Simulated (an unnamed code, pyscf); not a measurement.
`[OH][SiH3]` -> `[OH][SiH3]`, a concerted two-bond exchange on the singlet surface: H–O, H–Si broken, H–O, H–Si formed. Single points on ωB97X-D3(BJ)/def2-SVP structures (PySCF, gas phase). Wave-function energies: unnamed code, frozen core, RHF or UHF references. In kcal/mol, from the reactant's lowest minimum found.

| level | barrier | reaction energy |
|---|---|---|
| r²SCAN/def2-TZVP | 134.05 | 0.00 |
| ωB97X-D3(BJ)/def2-TZVP | 145.49 | 0.00 |
| CCSD(T)/cc-pV(D+d)Z | 140.34 | 0.00 |
| CCSDT(Q)/cc-pV(D+d)Z | ___ | 0.00 |
| CCSD(T)/cc-pV(T+d)Z | 139.63 | 0.00 |
| CCSD(T)/cc-pV(Q+d)Z | ___ | 0.00 |

What belongs in the gaps?


- CCSDT(Q)/cc-pV(D+d)Z, barrier: 139.14
- CCSD(T)/cc-pV(Q+d)Z, barrier: 140.09

In cc-pV(D+d)Z, going from CCSD(T) to CCSDT(Q) shifts the barrier by -1.20 and the reaction energy by 0.00 kcal/mol. With HF in the quadruple-zeta basis and the correlation energy extrapolated as X⁻³ from X = 3, 4, CCSD(T) gives 140.13 and 0.00; adding the double-zeta shift gives ΔE‡ = 138.92 and ΔE = 0.00 kcal/mol, without core correlation, relativity or geometry relaxation at these levels. The same reactants have a lower exit, to HO–SiH: [singlet] + H₂ (barrier +66.91 kcal/mol at ωB97M-D3(BJ), against +141.37 kcal/mol here). This is the saddle that the search found; another between the same sides may lie lower. A restricted solution here is unstable towards spin polarisation, so biradical character is likely and single-reference numbers are less safe. The largest closed-shell T1 diagnostic is 0.031, which may signal static correlation.
